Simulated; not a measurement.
Input (RI-MP2/aug-cc-pV(T+d)Z):
A basis named .json is the Basis Set Exchange file of that set.

Input:
```yaml
crystal:
  periodic: [false, false, false]
  atoms:
    - {symbol: C, position_ang: [-0.00000000, 0.00000000, -0.00000000]}
    - {symbol: Cl, position_ang: [1.03270813, 1.04102812, 1.00808710]}
    - {symbol: Cl, position_ang: [-1.00558480, -1.02967179, 1.04644180]}
    - {symbol: Cl, position_ang: [-1.04891159, 1.01361708, -1.01923016]}
    - {symbol: Cl, position_ang: [1.02178826, -1.02497341, -1.03529874]}
basis:
  gaussian:
    orbitals: aug-cc-pV_T+d_Z.json
    fitting: {mean_field: def2-universal-jkfit, correlation: aug-cc-pVTZ-RIFIT.json}
total_charge: -1
magnetization: {spin_polarized: true, initial_magnetization: 1}
correlation: {method: mp2, electrons: outside_noble_gas}
```

End of the output:

```
integrals: 0.42 GiB planned
587 factors; integrals over basis functions are off by at most 1.4e0 eV
694 factors; integrals over basis functions are off by at most 7.7e-1 eV
mean field: 1.43 GiB planned
mean field evaluation 1: about -51039.8248 eV, gradient 3.2e1 eV
mean field evaluation 2: about -51039.5920 eV, gradient 3.8e1 eV
mean field evaluation 4: about -51045.1067 eV, gradient 9.9e-1 eV
mean field evaluation 8: about -51045.1211 eV, gradient 1.2e-1 eV
mean field evaluation 16: about -51045.1228 eV, gradient 3.0e-2 eV
mean field evaluation 32: about -51045.1337 eV, gradient 7.6e-2 eV
mean field evaluation 64: about -51045.1341 eV, gradient 1.2e-1 eV
mean field evaluation 96: about -51045.1347 eV, gradient 8.3e-2 eV
mean field -51045.13508688 eV, -1875.8741148077 hartree, gradient 2.6e-6 eV, S^2 0.751557; 11 other end points of the search recorded, 0 dependent functions left out
21 core orbitals not correlated
reference -51045.13508688 eV, -1875.8741148077 hartree; 17, 16 occupied and 228, 229 virtual orbitals, 694 factors
second order -26.71973621 eV of doubles, -0.00000000 eV of singles
Total energy: -51071.85482309 eV, -1876.8560470020 hartree
```

This state (charge -1, doublet) is run at the relaxed geometry of the species with charge 0 and multiplicity 1.
